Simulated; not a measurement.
Isomers

Structures of C₃H₅S (charge +1), singlet, relaxed at PBE0-D4/def2-TZVP (vibrations not checked; lower isomers may exist, and structures with a doubtful reference or unclear bonds are left out). Program: an electronic-structure code. Basis: def2-TZVPP. Cores are frozen in the correlated methods. B3LYP uses VWN-RPA correlation.

Problem. Rank them by CCSD(T) energy, lowest first, and give each one's height above the lowest. Links in brackets join atoms within 1.22 times the sum of their covalent radii (1.1 for two metals). (An estimate is asked for; the value comes from the calculation.)
A.
C₃H₅S ([CH3][CH][C][SH]), total charge +1
```
9
angstrom
C -0.0904 0.4356 0.3335
C 0.9830 0.4601 -0.3786
S 2.3998 0.4453 -1.0958
C -1.0082 -0.7280 0.5211
H 2.0035 0.8279 -2.3408
H -0.3376 1.3808 0.8289
H -2.0040 -0.4424 0.1726
H -0.6690 -1.6143 -0.0092
H -1.0799 -0.9376 1.5915
```
B.
C₃H₅S ([SH][C]1[CH2][CH2]1), total charge +1
```
9
angstrom
C 0.0206 0.2277 -0.9057
C -0.2660 -0.0118 0.4898
C 1.0243 -0.4499 0.0105
S -1.2303 0.0725 1.7780
H 0.1878 1.2602 -1.2052
H -0.5256 -0.3719 -1.6310
H 1.1820 -1.5228 -0.0766
H 1.8944 0.1085 0.3492
H -2.2872 0.6874 1.1909
```
C.
C₃H₅S ([CH3][CH2][C][S]), total charge +1
```
9
angstrom
C 0.1608 0.2260 -1.3625
C -0.1626 -0.1829 1.0468
C 0.7134 -0.3702 -0.0491
S -1.1058 0.0302 2.1782
H 0.0165 1.3013 -1.2708
H -0.7792 -0.2486 -1.6396
H 0.8892 -1.4534 -0.1389
H 1.6771 0.0847 0.2278
H 0.8973 0.0333 -2.1417
```
D.
C₃H₅S ([CH2][CH][S][CH2]), total charge +1
```
9
angstrom
C 0.5908 1.6122 -0.7898
C -0.1366 0.6099 -0.2997
S 0.7296 -0.7341 0.3623
C -0.3509 -1.7968 0.8810
H 1.6762 1.6051 -0.7833
H 0.1024 2.4806 -1.2176
H -1.2204 0.5781 -0.2870
H -1.4236 -1.6465 0.8044
H 0.0325 -2.7086 1.3296
```

Solution. By the calculation: C (0.000 eV), D (0.611 eV), A (0.930 eV), B (1.120 eV). Heights count from the lowest.

Problem. Do PBE-D4, r2SCAN-D4, PBE0-D4, B3LYP-D4, wB97M-V, HF, MP2 give the same order? (Judge from chemistry; the calculation decides.)

Solution. By the calculation: All do.

No T1 diagnostic of these runs exceeds 0.019. The restricted Hartree–Fock reference is unstable towards an unrestricted one at one or more of these structures.

For scale, one of the runs: CCSD(T)/def2-TZVPP, 205 basis functions, launched by `dft run in.yaml --threads 2 --pin off --events-out ev --progress --plain --max-ram 4352MiB`. Hardware: 2 CPU threads of an Arm Neoverse V1, shared host. Wall time 84 s; peak host memory 2.6 GiB.
